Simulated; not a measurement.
in.yaml

```yaml
crystal:
  periodic: [false, false, false]
  atoms:
    - {symbol: As, position_ang: [0.000000, 0.000000, 0.867946]}
    - {symbol: Na, position_ang: [0.000000, 0.000000, -3.453168]}
    - {symbol: H, position_ang: [0.000000, 0.000000, 2.585222]}
basis:
  gaussian: {orbitals: 6-31G}
magnetization: {spin_polarized: false, initial_magnetization: 3}
correlation: {active_space: {window: {electrons: 7, orbitals: 8}}}
```

```sh
$ dft run in.yaml --threads 1 --pin off --events-out ev --progress --plain --max-ram 2393MiB
```

Q: Roughly how long does this take on 1 thread of Arm Neoverse V1, shared host, and how much host memory?

A: 13 s wall and 0.12 GiB.

```
416 factors; integrals over basis functions are off by at most 4.2e-4 eV
mean field evaluation 1: about -65204.7570 eV, gradient 4.8e0 eV
mean field evaluation 2: about -65204.7586 eV, gradient 4.8e0 eV
mean field evaluation 4: about -65205.0697 eV, gradient 7.8e-1 eV
mean field evaluation 8: about -65205.0719 eV, gradient 2.5e-4 eV
mean field -65205.07190789 eV, -2396.2421950296 hartree, gradient 1.4e-6 eV, S^2 3.750000; 0 other end points of the search recorded, 0 dependent functions left out
reference -65205.07190789 eV, -2396.2421950296 hartree; 24, 21 occupied and 20, 23 virtual orbitals, 416 factors
state -65206.00488370 eV, -2396.2764812582 hartree
Total energy: -65206.00488370 eV, -2396.2764812582 hartree
```

Natural occupations: 1.9907 1.9399 1.0000 1.0000 0.9989 0.0619 0.0048 0.0039.
